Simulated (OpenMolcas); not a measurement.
# C2HN2 (SMILES [N]=CC#N) in OpenMolcas

Aim: a single-point energy of C2HN2.

The calculation is run with OpenMolcas 26.06.

### Step 1. The molecule

C2HN2 has 5 atoms, charge 0, and is taken as a doublet. As SMILES, `[N]=CC#N`. Geometry: relaxed at GFN2-xTB.

Bond lengths: N1–C2 1.223 Å, C2–C3 1.435 Å, C3–N4 1.142 Å, C2–H5 1.102 Å. Angles: N1–C2–C3 125.3°, C2–C3–N4 178.6°, N1–C2–H5 123.7°, C3–C2–H5 111.0°.

### Step 2. The run

The input, step19.inp:

```
* C2HN2 CASPT2
>>> EXPORT MOLCAS_PRINT=2
&GATEWAY
Coord
5
bohr
N     -2.91227583     0.99135032     0.16914939
C     -0.63192442     0.88114150    -0.18551441
C      0.92324460    -1.29240259     0.27461500
N      2.11832629    -3.04882744     0.65367516
H      0.50261046     2.46877600    -0.91194403
Basis = ANO-R1
Group = NoSym
RICD
&SEWARD
&RASSCF
FileOrb = $CurrDir/step2.RasOrb
Spin = 2
Nactel = 5 0 0
Inactive = 11
Ras2 = 5
OrbListing = Nothing
OrbAppear = Compact
&CASPT2
Frozen = 27
```

Command:

```bash
$ export MOLCAS_MEM=1860
$ pymolcas step19.inp > step19.log
```

Output:

```text
--- Start Module: gateway ---

                                              &GATEWAY

                       available to each process: 1.9 GB of memory, 1 thread

++    Symmetry information:
      ---------------------

                    Character Table for C1

                             E
                    a        1  x, y, xy, Rz, z, xz, Ry, yz, Rx, I
--

++    Basis set information:
      ----------------------

      Basis set label: N.ANO-R...3S2P1D.

      Electronic valence basis set:
      ------------------
      Associated Effective Charge   7.000000 au
      Associated Actual Charge      7.000000 au
      Nuclear Model: Finite nucleus - Gaussian distribution
        Gaussian exponent, Xi/bohr**(-2):  6.28656E+08

      Shell  nPrim  nBasis  Cartesian Spherical Contaminant
         s      13       3        X
         p       8       2        X
         d       4       1                 X

      Basis set label: C.ANO-R...3S2P1D.

      Electronic valence basis set:
      ------------------
      Associated Effective Charge   6.000000 au
      Associated Actual Charge      6.000000 au
      Nuclear Model: Finite nucleus - Gaussian distribution
        Gaussian exponent, Xi/bohr**(-2):  6.80775E+08

[... 143 lines left out ...]
      Nuclear repulsion energy =   83.89578001
[... 76 lines left out ...]
      Convergence after  4 iterations
[... 10 lines left out ...]
      printout of CI-coefficients larger than  0.05 for root  1
[... 1 line left out ...]
      conf/sym  11111     Coeff  Weight
[... 10 lines left out ...]
      *                                                    Final results                                                     *
[... 6 lines left out ...]
      RASSCF energy for state  1                   -185.34420998
[... 12 lines left out ...]
::    RASSCF root number  1 Total energy:   -185.34420998
[... 29 lines left out ...]
      Dipole Moment (debye):
[... 46 lines left out ...]
++    Natural Bond Order analysis
      ---------------------------
      Based on LoProp computed density
      -------------------------------------------------------------------------------------
      Atom A       Atom B       Bond Order
        C2           H5             0.788
      -------------------------------------------------------------------------------------
      NBO located      1.576 electrons involved in    1 bonds.
      NBO located      0.999 non-bonded electrons on atom N1
      NBO located      0.989 non-bonded electrons on atom C2
      NBO located      0.996 non-bonded electrons on atom C3
      NBO located      0.998 non-bonded electrons on atom N4
      The remaining   10.284 electrons are to be considered as diffuse
--

--

      Average orbitals are written to the RASORB file
      Natural orbitals for root   1 are written to the RASORB.1 file
      Spin density orbitals for root   1 are written to the SPDORB.1 file

--- Stop Module: rasscf /rc=_RC_ALL_IS_WELL_ ---

--- Start Module: caspt2 ---

                                              &CASPT2

                       available to each process: 1.9 GB of memory, 1 thread

 ###############################################################################
 ###############################################################################
 ###    WARNING: User changed nr of frozen orbitals.                         ###
 ###############################################################################
 ###    ERROR: Too many frozen orbitals!                                     ###
 ###############################################################################
--- Stop Module: caspt2 /rc=_RC_INPUT_ERROR_ ---

.####################.
.# User input error #.
.####################.

    Timing: Wall=2.70 User=2.27 System=0.35
```

Wall time 2.9 s (1 thread of Arm Neoverse V2, shared host); peak memory 0.083 GiB.

### Step 3. What went wrong

The program broke off before the end.

The log says `Stop Module: caspt2 /rc=_RC_INPUT_ERROR_`. What is wrong: too many or the wrong orbitals are frozen. To mend it: frozen core orbitals default in place of 27.
